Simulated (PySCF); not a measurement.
Isomers of C8H6. Level of theory: PBE0-D3(BJ)/def2-SVP geometry optimisation, gas phase (PySCF). Energies are electronic, without zero-point or thermal terms, for one conformer each. No frequencies were run at this level. Point groups hold within 0.08 Å.

Task: Rank from lowest to highest electronic energy at this level (kcal/mol).
A. `C#CC(=C=CC)C#C`
B. `c1(C#C)ccccc1` (phenylacetylene)
C. `CC#CCC#CC#C`

Result: B (0.0), C (89.3), A (94.8).

As drawn, the lowest has an aromatic ring, which the highest lacks; the highest has cumulated double bonds and a C=C bond outside aromatic rings, which the lowest lacks.

| SMILES | E (Eh) | E rel (kcal/mol) | dipole (D) | point group | A, B, C (MHz) |
| --- | --- | --- | --- | --- | --- |
| C#Cc1ccccc1 | -307.81236 | 0.0 | 0.65 | C2v | 5681, 1527, 1203 |
| C#CC#CCC#CC | -307.67006 | 89.3 | 1.26 | – | 5749, 691.3, 621.9 |
| C#CC(=C=CC)C#C | -307.66126 | 94.8 | 1.61 | Cs | 2590, 1364, 939.4 |

Task: How do the relative energies change in single points at CAM-B3LYP/def2-SVPD (no added dispersion term) on the same geometries?

Result: 
| SMILES | PBE0-D3(BJ)/def2-SVP (kcal/mol) | CAM-B3LYP/def2-SVPD (kcal/mol) | shift |
| --- | --- | --- | --- |
| C#Cc1ccccc1 | 0.0 | 0.0 | 0.0 |
| C#CC#CCC#CC | 89.3 | 84.3 | -5.0 |
| C#CC(=C=CC)C#C | 94.8 | 89.3 | -5.5 |

Each column counts from its own lowest isomer. The order is unchanged; the largest shift is 5.5 kcal/mol.

Wall-clock times with 14 atoms in the input: PBE0-D3(BJ)/def2-SVP geometry optimisation (3 runs), 24 s to 1.9 min each; TDDFT CAM-B3LYP/def2-SVPD (3 runs), 53 s to 2.3 min each. They ran on one thread (processor not recorded). This isn't a like-for-like benchmark.
